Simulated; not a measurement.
Debugging a search for lower mean-field states of S2 (charge +1) (the Python package of the program (0.2.0)).

The script, `s2.py`:
```python
# -*- coding: utf-8 -*-
"""Does a wider search find a lower mean-field state of S2(+)?"""

import warnings

import dft as az
import numpy as np

warnings.simplefilter("ignore", az.DeckWarning)

molecule = (
    az.Crystal.molecule()
    .atom("S", (0.0, 0.0, 0.0))
    .atom("S", (0.0, 0.0, 2.07))
)
symbols = [site.symbol for site in molecule.cartesian_sites]

start = np.array([site.position_ang for site in molecule.cartesian_sites])
for factor in [1.0, 1.3]:
    xyz = (start - start.mean(axis=0)) * factor
    scaled = az.Crystal.molecule()
    for symbol, place in zip(symbols, xyz):
        scaled = scaled.atom(symbol, place.tolist())
    calc = (
        scaled.calculation()
        .basis(gaussian="def2-SVP")
        .functional("B3LYP")
        .charge(1)
        .spin("collinear", total=1)
    )
    for search in ("off", "standard"):
        try:
            rep = calc.scf(lower_state_search=search).run(outdir="tmp", threads=1, backend="cpu").report
        except az.DftError as error:
            print(f"x{factor} search {search}: {type(error).__name__}")
            continue
        state = rep["mean_field"]["state"]
        print(f"all distances x{factor}, search {search:8s} E = {rep['free_energy_ev']:.5f} eV  <S^2> = {abs(state['spin_squared']):.3f}  other states met: {len(rep['mean_field']['others'])}")
```

Running `python s2.py` prints:
```text
Traceback (most recent call last):
  File "s2.py", line 33, in <module>
    rep = calc.scf(lower_state_search=search).run(outdir="tmp", threads=1, backend="cpu").report
          ~~~~~~~~~~~~~~~~~~~~~~~~~~~~~~~~~~~~~~~^^^^^^^^^^^^^^^^^^^^^^^^^^^^^^^^^^^^^^^^
TypeError: Calculation.run() got an unexpected keyword argument 'outdir'
```

Find the fault and give the corrected script.

The fault: run() has no such keyword. The correction:

```diff
--- before
+++ after
@@ -32,3 +32,3 @@
         try:
-            rep = calc.scf(lower_state_search=search).run(outdir="tmp", threads=1, backend="cpu").report
+            rep = calc.scf(lower_state_search=search).run(threads=1, backend="cpu").report
         except az.DftError as error:
```

With that change:

```console
$ python s2.py
all distances x1.0, search off      E = -21653.99403 eV  <S^2> = 0.752  other states met: 0
all distances x1.0, search standard E = -21653.99817 eV  <S^2> = 0.852  other states met: 6
all distances x1.3, search off      E = -21650.60258 eV  <S^2> = 0.752  other states met: 0
all distances x1.3, search standard E = -21651.55774 eV  <S^2> = 1.831  other states met: 13
```

Total energies depend on the basis set; only differences at equal settings carry meaning. The count of other states can hold repeated and symmetry-equivalent ends of the search; scaling all distances is a test, and for more than two atoms no physical path. The run takes the species as open-shell (spin multiplicity 2), which needn't be its ground state. The expectation value of S² is noticeably off S(S+1) in at least one run, so that state is spin-contaminated. b3lyp holds the VWN-RPA fit, as in Gaussian; the form of ORCA and Turbomole is b3lyp5. The spin state was assumed, and another may lie lower. It ran for 9.7 s on 1 thread of Arm Neoverse V1 (shared host), peak memory 0.17 GiB.
